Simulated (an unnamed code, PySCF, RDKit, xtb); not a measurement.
# Which structure has the formula CH5SSi+?

Task: start from the formula CH5SSi+ (charge +1), draw up candidate structures, narrow them down in stages, and characterise the one that lies lowest at 1000 K.

The funnel: GFN2-xTB relaxations, single points with a density functional, relaxations at r2SCAN-D4/def2-SVP, harmonic vibrations, and a last energy at a higher level. All values are calculated.

7 further runs of the same task are left out: 7 set aside as unsound or not needed.

## 1. Drawing up candidates

All bonding patterns within simple valence rules are listed by program: one Lewis structure each, at most two rings and one unusual centre or charged pair. O–O, O–halogen and N–halogen bonds and N–N–N chains are not drawn. That gives 16 candidates.

c091 C[Si][SH2+] (triplet); c123 C[S+]=[SiH2]; c145 [CH+]=[SH][SiH3]; c186 [CH2+][SiH2]S; c202 C=[SiH][SH2+]; c368 C[Si][SH2+]; c554 [SiH]C[SH2+] (triplet); c597 C=[S+][SiH3]; c618 C[SH]=[SiH+]; c734 C[SiH]=[SH+]; c751 [SiH]C[SH2+]; c769 C=[SH][SiH2+]; c793 [SiH2]=C[SH2+]; c831 [SiH3]C=[SH+]; c852 C1[SiH2][SH+]1; c952 [SiH2+]CS.

Candidates are built by distance geometry, with a force field where one applies, in up to four conformers (letters a to d). 10 starts with atoms placed at random are added, to find patterns that the rules miss.

## 2. First filter: tight binding

All 26 starts are relaxed the same way. One of them, c554a (enumerated, embedded by distance geometry and MMFF94), in full:

Input file start.xyz:

```xyz
8
c554a
C      0.386395     0.890772     0.959070
S     -0.684545    -0.478486     0.568739
Si    -0.549201     1.966806     2.119705
H      0.313098     3.138488     2.570310
H      0.640633     1.452357     0.025631
H      1.294553     0.494032     1.417199
H      0.197107    -1.209369    -0.194474
H     -0.608147    -1.215140     1.671053
```

Started as:

```bash
$ xtb start.xyz --gfn 2 --opt --chrg 1 --uhf 2
```

Output (excerpt; [...] marks lines left out):

```text
* xtb version 6.7.1
[...]
          :  # basis functions                  29          :
[...]
          :  # electrons                        18          :
[...]
          :  Hamiltonian                  GFN2-xTB          :
[...]
          :  net charge                          1          :
          :  unpaired electrons                  2          :
[...]
   *** convergence criteria satisfied after 14 iterations ***
[...]
   *** GEOMETRY OPTIMIZATION CONVERGED AFTER 28 ITERATIONS ***
[...]
   *** convergence criteria satisfied after 3 iterations ***
[...]
         ::                     SUMMARY                     ::
         :::::::::::::::::::::::::::::::::::::::::::::::::::::
         :: total energy              -9.089921837934 Eh    ::
         :: gradient norm              0.000532940608 Eh/a0 ::
         :: HOMO-LUMO gap              1.719666509245 eV    ::
         ::.................................................::
         :: SCC energy                -9.174380754674 Eh    ::
         :: -> isotropic ES            0.099162006568 Eh    ::
         :: -> anisotropic ES         -0.012623812351 Eh    ::
         :: -> anisotropic XC         -0.002029480283 Eh    ::
         :: -> dispersion             -0.003678004224 Eh    ::
         :: repulsion energy           0.084458916741 Eh    ::
         :: add. restraining           0.000000000000 Eh    ::
         :: total charge               1.000000000000 e     ::
         :::::::::::::::::::::::::::::::::::::::::::::::::::::
[...]
        10        1.0000           -0.4973266             -13.5329 (HOMO)
        11                         -0.4341300             -11.8133 (LUMO)
[...]
     #   Z          covCN         q      C6AA      α(0)
     1   6 C        2.951    -0.172    32.482     9.348
     2  16 S        2.063    -0.074   144.150    20.207
     3  14 Si       1.803     0.484   180.366    28.541
     4   1 H        0.920     0.082     1.955     2.187
     5   1 H        0.925     0.123     1.589     1.971
     6   1 H        0.925     0.136     1.493     1.911
     7   1 H        0.923     0.214     1.028     1.586
     8   1 H        0.923     0.207     1.064     1.613
[...]
     #   Z sym  total        # sym  WBO       # sym  WBO       # sym  WBO
 ---------------------------------------------------------------------------
     1   6 C    3.778 --     3 Si   1.407     5 H    0.936     6 H    0.933
                             2 S    0.416
     2  16 S    2.415 --     8 H    0.954     7 H    0.950     1 C    0.416
     3  14 Si   2.489 --     1 C    1.407     4 H    0.897
     4   1 H    0.985 --     3 Si   0.897
     5   1 H    0.984 --     1 C    0.936
     6   1 H    0.982 --     1 C    0.933
     7   1 H    0.954 --     2 S    0.950
     8   1 H    0.957 --     2 S    0.954
 ---------------------------------------------------------------------------
[...]
molecular dipole:
                 x           y           z       tot (Debye)
 q only:        0.210       1.600       2.982
   full:        0.166       1.860       2.943       8.860
molecular quadrupole (traceless):
[...]
          | TOTAL ENERGY               -9.089921837934 Eh   |
          | GRADIENT NORM               0.000532940608 Eh/α |
          | HOMO-LUMO GAP               1.719666509245 eV   |
           -------------------------------------------------
[...]
```

## 3. Distinct minima at GFN2-xTB

25 of the 26 relaxations converged; 6 ended on a minimum already found. 19 distinct structures remain:

```
label             start         SMILES after     spin  energy (kcal/mol)           note
c734a             drawn         C[SiH]=[SH+]  singlet                0.0               
c123a             drawn         C[S+]=[SiH2]  singlet                3.2               
c186a  drawn and random       C1[SiH2][SH+]1  singlet               20.5  bonds changed
c597a             drawn         C=[S+][SiH3]  singlet               25.5               
c368a             drawn          C[Si][SH2+]  singlet               29.2               
c618a             drawn     [CH3][SH][SiH] ‡  singlet               32.2               
 c889            random        C=[SiH][SH2+]  singlet               42.4               
c202a             drawn        C=[SiH][SH2+]  singlet               43.2               
 c842            random        C=[SiH][SH2+]  singlet               43.9               
c831a             drawn        [SiH3]C=[SH+]  singlet               44.2               
 c677            random       [SiH2]=C[SH2+]  singlet               51.9               
c793a  drawn and random       [SiH2]=C[SH2+]  singlet               52.7               
 c225            random    [CH3][SH].[SiH] ‡  singlet               56.1     fell apart
c751a  drawn and random         [SiH]C[SH2+]  singlet               64.1               
 c660            random  [H][H].[SiH3]C#[S+]  singlet               76.7     fell apart
c091a             drawn          C[Si][SH2+]  triplet               83.4               
c145a             drawn     [CH+]=[SH][SiH3]  singlet               89.5               
c554a             drawn   [CH2][SiH].[SH2] ‡  triplet               91.2     fell apart
 c104            random     [C][SH].[SiH4] ‡  singlet              144.0     fell apart
```

‡ marks the bonded skeleton alone, with all bonds drawn single: no Lewis structure was assigned that passes a check against the bond lengths.

GFN2-xTB has no spin polarisation, so it can't rank spin states and is rough for open shells.

## 4. Screening with a density functional

A choice of the minima (the low ones first, few conformers of a pattern, up to a cap) and the lowest that fell apart get a single point at r2SCAN-D4/def2-SVP on the tight-binding geometry, and one at HF/STO-3G for comparison. The lowest singlets are also tried as triplets at the same geometry (label ending in t). The first, c734a:

Input file input.yaml:

```yaml
crystal:
  periodic: [false, false, false]
  atoms:
    - symbol: C
      position_ang: [0.899998, 1.255683, 1.658752]
    - symbol: S
      position_ang: [-1.586953, -0.908962, 0.498865]
    - symbol: Si
      position_ang: [-0.124193, 0.571411, 0.249582]
    - symbol: H
      position_ang: [1.923552, 1.467943, 1.341705]
    - symbol: H
      position_ang: [0.952753, 0.565746, 2.504966]
    - symbol: H
      position_ang: [0.481986, 2.195619, 2.027163]
    - symbol: H
      position_ang: [-0.037168, 0.982220, -1.132983]
    - symbol: H
      position_ang: [-1.489593, -1.056627, 1.825393]
basis:
  gaussian: {orbitals: def2-SVP}
hamiltonian: {xc: {name: r2SCAN}, dispersion: d4}
scf: {lower_state_search: "off"}
total_charge: 1
```

Started as:

```bash
$ dft run input.yaml --threads 1 --pin off --max-ram 2610MiB --events-out events.jsonl --progress --plain --runs-dir runs
```

Output (excerpt; [...] marks lines left out):

```text
Warning: RAYON_NUM_THREADS=1 ignored (pool sized by the plan → 1); use --threads N
Functional definition: r2SCAN
  name "r2SCAN"
[...]
849 factors; their error is unknown
[...]
mean field -19815.49998378 eV, -728.2061929757 hartree, gradient 4.2e-6 eV, S^2 0.000000; 0 other end points of the search recorded, 0 dependent functions left out
reference -19815.49999216 eV, -728.2061932834 hartree; 20, 20 occupied and 55, 55 virtual orbitals, 849 factors
Total energy: -19815.53121955 eV, -728.2073408690 hartree
Checks for a lower state left out: stability, starts, cluster_reference, orbital_swaps, neighbouring_geometries, increment
```

Wall time 3.6 s (1 thread of AMD EPYC (Zen 3), shared host).

Relative energies in kcal/mol, each column from its lowest structure that stays in one piece:

```csv
label,SMILES,spin,GFN2-xTB,HF/STO-3G,r2SCAN-D4/def2-SVP
c734a,C[SiH]=[SH+],singlet,0.0,0.0,0.0
c123a,C[S+]=[SiH2],singlet,3.2,11.9,17.9
c186a,C1[SiH2][SH+]1,singlet,20.5,19.9,21.5
c597a,C=[S+][SiH3],singlet,25.5,29.8,33.2
c225,[CH3][SH].[SiH] ‡,singlet,56.1,75.9,83.9
c123at,C[S+]=[SiH2],triplet,–,–,87.4
c734at,C[SiH]=[SH+],triplet,–,–,87.7
c186at,C1[SiH2][SH+]1,triplet,–,–,129.0
```

‡ marks the bonded skeleton alone, with all bonds drawn single: no Lewis structure was assigned that passes a check against the bond lengths.

## 5. Third filter: density-functional geometries

3 candidates are relaxed at r2SCAN-D4/def2-SVP (chosen among the lowest in one piece). The first, c734a:

Input file input.yaml:

```yaml
basis:
  gaussian:
    orbitals: def2-SVP
crystal:
  periodic: [false, false, false]
  atoms:
    - {symbol: C, position_ang: [0.899998, 1.255683, 1.658752]}
    - {symbol: S, position_ang: [-1.586953, -0.908962, 0.498865]}
    - {symbol: Si, position_ang: [-0.124193, 0.571411, 0.249582]}
    - {symbol: H, position_ang: [1.923552, 1.467943, 1.341705]}
    - {symbol: H, position_ang: [0.952753, 0.565746, 2.504966]}
    - {symbol: H, position_ang: [0.481986, 2.195619, 2.027163]}
    - {symbol: H, position_ang: [-0.037168, 0.982220, -1.132983]}
    - {symbol: H, position_ang: [-1.489593, -1.056627, 1.825393]}
total_charge: 1
hamiltonian:
  xc: r2scan
  dispersion: d4
scf:
  lower_state_search: "off"
relax:
  f_tol: 0.003
```

Started as:

```bash
$ dft run input.yaml --threads 1 --pin off --max-ram 2610MiB --events-out events.jsonl --progress --plain --runs-dir runs
```

Output (excerpt; [...] marks lines left out):

```text
Warning: RAYON_NUM_THREADS=1 ignored (pool sized by the plan → 1); use --threads N
[...]
Functional definition: r2SCAN
  name "r2SCAN"
[...]
849 factors; their error is unknown
[...]
mean field -19815.49998368 eV, -728.2061929718 hartree, gradient 5.9e-6 eV, S^2 0.000000; 0 other end points of the search recorded, 0 dependent functions left out
[...]
reference -19815.49999205 eV, -728.2061932795 hartree; 20, 20 occupied and 55, 55 virtual orbitals, 849 factors
relax step   1: F+E_penalty+E_count = -19815.53121107 eV  Δ(F+E_penalty+E_count) = +0.000e0 eV  max|allowed force component| = 1.564e0 eV/Å  Δτ_max = 0.0000 Å  (15 SCF iters, accepted)
[...]
relax step   5: F+E_penalty+E_count = -19815.61460466 eV  Δ(F+E_penalty+E_count) = -3.081e-3 eV  max|allowed force component| = 6.372e-2 eV/Å  Δτ_max = 0.0777 Å  (19 SCF iters, accepted)
[...]
Total energy: -19815.61740033 eV, -728.2105079544 hartree
Atom 0 at     0.866093     1.242393     1.667231 Å, force    -0.001746    -0.001549    -0.002234 eV/Å
Atom 1 at    -1.529221    -0.942834     0.468450 Å, force     0.000485     0.000223     0.000425 eV/Å
Atom 2 at    -0.179483     0.596542     0.317660 Å, force     0.001765     0.000684     0.002106 eV/Å
Atom 3 at     1.926194     1.163043     1.361729 Å, force    -0.000927     0.000107     0.000249 eV/Å
Atom 4 at     0.720427     0.723969     2.625812 Å, force     0.000637     0.001077     0.000016 eV/Å
Atom 5 at     0.653320     2.320384     1.794164 Å, force     0.000081    -0.001076    -0.000043 eV/Å
Atom 6 at    -0.133477     1.156014    -1.048222 Å, force     0.000035     0.000558    -0.000317 eV/Å
Atom 7 at    -1.303471    -1.186478     1.786620 Å, force    -0.000330    -0.000024    -0.000203 eV/Å
Dipole moment:     0.362554     0.324593     0.197948 e Å
Checks for a lower state left out: stability, starts, cluster_reference, orbital_swaps, neighbouring_geometries, increment
```

Run time: 71 s. Hardware: 1 thread of AMD EPYC (Zen 3), shared host.

Energy change by step (eV): 0.0000, -0.0544, -0.0767, -0.0803, -0.0834, -0.0828, -0.0829, -0.0841, -0.0848, -0.0855, -0.0859, -0.0861, -0.0859, -0.0862, -0.0862, -0.0862.

After the run. Bond lengths: C1–Si3 1.825 Å, S2–Si3 2.053 Å, C1–H4 1.106 Å, C1–H5 1.099 Å, C1–H6 1.106 Å, Si3–H7 1.477 Å, S2–H8 1.359 Å. Angles: C1–Si3–S2 126.0°, C1–Si3–H7 122.1°, S2–Si3–H7 111.9°, Si3–C1–H4 108.6°, Si3–C1–H5 113.7°, Si3–C1–H6 108.6°, Si3–S2–H8 95.5°, H4–C1–H5 109.5°, H4–C1–H6 106.6°, H5–C1–H6 109.5°.

## 6. Ranking at r2SCAN-D4/def2-SVP

```csv
label,spin,r2SCAN-D4/def2-SVP (kcal/mol),"r2SCAN-D4/def2-SVP, relaxed (kcal/mol)",time
c734a,singlet,0.0,0.0,71 s
c123a,singlet,17.9,18.4,2.1 min
c186a,singlet,21.5,21.3,43 s
```

c734a: Bond lengths: C1–Si3 1.825 Å, S2–Si3 2.053 Å, C1–H4 1.106 Å, C1–H5 1.099 Å, C1–H6 1.106 Å, Si3–H7 1.477 Å, S2–H8 1.359 Å. Angles: C1–Si3–S2 126.0°, C1–Si3–H7 122.1°, S2–Si3–H7 111.9°, Si3–C1–H4 108.6°, Si3–C1–H5 113.7°, Si3–C1–H6 108.6°, Si3–S2–H8 95.5°, H4–C1–H5 109.5°, H4–C1–H6 106.6°, H5–C1–H6 109.5°.

c123a: Bond lengths: C1–S2 1.840 Å, S2–Si3 2.031 Å, C1–H4 1.097 Å, C1–H5 1.099 Å, C1–H6 1.099 Å, Si3–H7 1.480 Å, Si3–H8 1.476 Å. Angles: C1–S2–Si3 106.0°, S2–C1–H4 112.5°, S2–C1–H5 106.1°, S2–C1–H6 106.1°, S2–Si3–H7 121.0°, S2–Si3–H8 115.6°, H4–C1–H5 110.9°, H4–C1–H6 110.9°, H5–C1–H6 110.2°, H7–Si3–H8 123.4°.

c186a: Bond lengths: C1–S2 1.891 Å, C1–Si3 1.846 Å, S2–Si3 2.276 Å, C1–H4 1.098 Å, C1–H5 1.099 Å, Si3–H6 1.475 Å, Si3–H7 1.474 Å, S2–H8 1.360 Å. Some angles: C1–S2–Si3 51.6°, S2–C1–Si3 75.0°, C1–Si3–S2 53.4°, C1–S2–H8 97.8°, Si3–S2–H8 95.9°, S2–C1–H4 112.2°, S2–C1–H5 107.8°, Si3–C1–H4 122.2°, Si3–C1–H5 119.1°, C1–Si3–H6 118.3°.

## 7. Vibrations and thermal terms

The lowest few in one piece go on as finalists. Harmonic vibrations at r2SCAN-D4/def2-SVP test each finalist and give the zero-point energy and the thermal terms. The first, c734a:

Input file input.yaml:

```yaml
basis:
  gaussian:
    orbitals: def2-SVP
crystal:
  periodic: [false, false, false]
  atoms:
    - {symbol: C, position_ang: [0.866093, 1.242393, 1.667231]}
    - {symbol: S, position_ang: [-1.529221, -0.942834, 0.468450]}
    - {symbol: Si, position_ang: [-0.179483, 0.596542, 0.317660]}
    - {symbol: H, position_ang: [1.926194, 1.163043, 1.361729]}
    - {symbol: H, position_ang: [0.720427, 0.723969, 2.625812]}
    - {symbol: H, position_ang: [0.653320, 2.320384, 1.794164]}
    - {symbol: H, position_ang: [-0.133477, 1.156014, -1.048222]}
    - {symbol: H, position_ang: [-1.303471, -1.186478, 1.786620]}
total_charge: 1
magnetization:
  spin_polarized: false
hamiltonian:
  xc: {name: r2SCAN}
  dispersion: d4
scf:
  lower_state_search: off
phonons: {}
```

Started as:

```bash
$ dft run input.yaml --threads 1 --pin off --max-ram 2610MiB --events-out events.jsonl --progress --plain --runs-dir runs
```

Output (excerpt; [...] marks lines left out):

```text
Warning: RAYON_NUM_THREADS=1 ignored (pool sized by the plan → 1); use --threads N
Functional definition: r2SCAN
  name "r2SCAN"
[...]
849 factors; their error is unknown
[...]
mean field -19815.58602659 eV, -728.2093549904 hartree, gradient 4.2e-6 eV, S^2 0.000000; 0 other end points of the search recorded, 0 dependent functions left out
[...]
reference -19815.58603497 eV, -728.2093552984 hartree; 20, 20 occupied and 55, 55 virtual orbitals, 849 factors
[...]
849 factors; their error is unknown
mean field -19815.58588829 eV, -728.2093499080 hartree, gradient 1.4e-6 eV, S^2 0.000000; 0 other end points of the search recorded, 0 dependent functions left out
[...]
reference -19815.58589667 eV, -728.2093502160 hartree; 20, 20 occupied and 55, 55 virtual orbitals, 849 factors
[...]
849 factors; their error is unknown
[...]
Atom 1 at    -1.529221    -0.942834     0.468450 Å, force     0.000472     0.000151     0.000394 eV/Å
Atom 2 at    -0.179483     0.596542     0.317660 Å, force     0.001766     0.000732     0.002136 eV/Å
Atom 3 at     1.926194     1.163043     1.361729 Å, force    -0.000936     0.000093     0.000269 eV/Å
Atom 4 at     0.720427     0.723969     2.625812 Å, force     0.000624     0.001095     0.000007 eV/Å
Atom 5 at     0.653320     2.320384     1.794164 Å, force     0.000068    -0.001053    -0.000039 eV/Å
Atom 6 at    -0.133477     1.156014    -1.048222 Å, force     0.000019     0.000577    -0.000355 eV/Å
Atom 7 at    -1.303471    -1.186478     1.786620 Å, force    -0.000356    -0.000026    -0.000175 eV/Å
Dipole moment:     0.362554     0.324595     0.197948 e Å
Vibrations: 86.90 200.79 327.32 563.29 570.56 618.87 740.78 757.71 836.88 909.31 1251.67 1382.38 1383.80 2326.07 2654.63 3017.95 3111.02 3173.09 cm⁻¹, zero-point energy 1.482419 eV
Checks for a lower state left out: stability, starts, cluster_reference, orbital_swaps, neighbouring_geometries, increment
```

Wall time 2.4 min (1 thread of AMD EPYC (Zen 3), shared host).

## 8. Thermal terms of the finalists

At 1000 K and 1 atm, ideal gas, rigid rotor and harmonic oscillator:

| label | SMILES | spin | point group | lowest mode (cm⁻¹) | zero-point (kcal/mol) | G − E (kcal/mol) |
| --- | --- | --- | --- | --- | --- | --- |
| c734a | C[SiH]=[SH+] | singlet | Cs | 87 | 34.2 | -47.5 |
| c123a | C[S+]=[SiH2] | singlet | Cs | 84 | 34.6 | -46.6 |
| c186a | C1[SiH2][SH+]1 | singlet | C1 | 369 | 33.7 | -44.9 |

Chiral structures get −RT ln 2 for their mirror image.

## 9. Last filter: a higher level

Single points at CCSD(T)/def2-TZVP on the refined geometries decide the order.

c734a, CCSD(T)/def2-TZVP:

Changes to input.yaml since step 7:

```diff
@@ -2,3 +2,3 @@
   gaussian:
-    orbitals: def2-SVP
+    orbitals: def2-TZVP
 crystal:
@@ -15,9 +15,4 @@
 total_charge: 1
-magnetization:
-  spin_polarized: false
-hamiltonian:
-  xc: {name: r2SCAN}
-  dispersion: d4
-scf:
-  lower_state_search: off
-phonons: {}
+correlation:
+  method: ccsd_t
+  frozen_orbitals: {S: 5, C: 1, H: 0, Si: 5}
```

Started as:

```bash
$ dft run input.yaml --threads 1 --pin off --max-ram 2610MiB --events-out events.jsonl --progress --plain --runs-dir runs
```

Output (excerpt; [...] marks lines left out):

```text
Warning: RAYON_NUM_THREADS=1 ignored (pool sized by the plan → 1); use --threads N
Functional definition: HF
  name "HF"
[...]
885 factors; integrals over basis functions are off by at most 1.2e-3 eV
[...]
mean field -19783.88603134 eV, -727.0444016522 hartree, gradient 1.9e-6 eV, S^2 0.000000; 0 other end points of the search recorded, 0 dependent functions left out
11 core orbitals not correlated: weight in the atoms' cores, before any rotation towards them, 1.000 or more for the frozen orbitals, at most 0.000 for the correlated occupied ones
reference -19783.88603134 eV, -727.0444016522 hartree; 9, 9 occupied and 115, 115 virtual orbitals, 885 factors
second order -11.84825075 eV of doubles, -0.00000000 eV of singles
cycle   1  -12.71605194 eV  change   -8.7e-1 eV  update   8.3e-2
[...]
cycle   9  -13.13487540 eV  change    7.5e-6 eV  update   2.1e-5
perturbative correction -0.55675937 eV, -0.0204605296 hartree
Total energy: -19797.57766612 eV, -727.5475599496 hartree
```

It took 25 s on 1 thread of AMD EPYC (Zen 3), shared host; peak memory 0.68 GiB.

## 10. c123a at CCSD(T)/def2-TZVP

Input file input.yaml:

```yaml
crystal:
  periodic: [false, false, false]
  atoms:
    - {symbol: C, position_ang: [0.772680, 1.667992, 1.772186]}
    - {symbol: S, position_ang: [-0.295780, 0.217504, 2.145466]}
    - {symbol: Si, position_ang: [-0.702242, -0.652289, 0.355288]}
    - {symbol: H, position_ang: [0.974276, 1.776647, 0.699291]}
    - {symbol: H, position_ang: [1.705158, 1.511451, 2.331513]}
    - {symbol: H, position_ang: [0.240151, 2.546644, 2.161093]}
    - {symbol: H, position_ang: [-0.160509, -0.093126, -0.903096]}
    - {symbol: H, position_ang: [-1.557718, -1.853460, 0.409388]}
basis:
  gaussian: {orbitals: def2-TZVP}
total_charge: 1
correlation: {method: ccsd_t, frozen_orbitals: {S: 5, C: 1, H: 0, Si: 5}}
```

Started as:

```bash
$ dft run input.yaml --threads 1 --pin off --max-ram 2610MiB --events-out events.jsonl --progress --plain --runs-dir runs
```

Output (excerpt; [...] marks lines left out):

```text
Warning: RAYON_NUM_THREADS=1 ignored (pool sized by the plan → 1); use --threads N
Functional definition: HF
  name "HF"
[...]
885 factors; integrals over basis functions are off by at most 1.3e-3 eV
[...]
mean field -19783.17098336 eV, -727.0181241235 hartree, gradient 2.1e-6 eV, S^2 0.000000; 0 other end points of the search recorded, 0 dependent functions left out
11 core orbitals not correlated: weight in the atoms' cores, before any rotation towards them, 1.000 or more for the frozen orbitals, at most 0.000 for the correlated occupied ones
reference -19783.17098336 eV, -727.0181241235 hartree; 9, 9 occupied and 115, 115 virtual orbitals, 885 factors
second order -11.83281100 eV of doubles, -0.00000000 eV of singles
cycle   1  -12.65906465 eV  change   -8.3e-1 eV  update   8.9e-2
[...]
cycle  10  -13.12526929 eV  change    1.6e-5 eV  update   1.3e-5
perturbative correction -0.57828204 eV, -0.0212514731 hartree
Total energy: -19796.87453469 eV, -727.5217203462 hartree
```

Wall time 21 s (1 thread of AMD EPYC (Zen 3), shared host); peak memory 0.68 GiB.

(Part 1 of 2 ends here.)
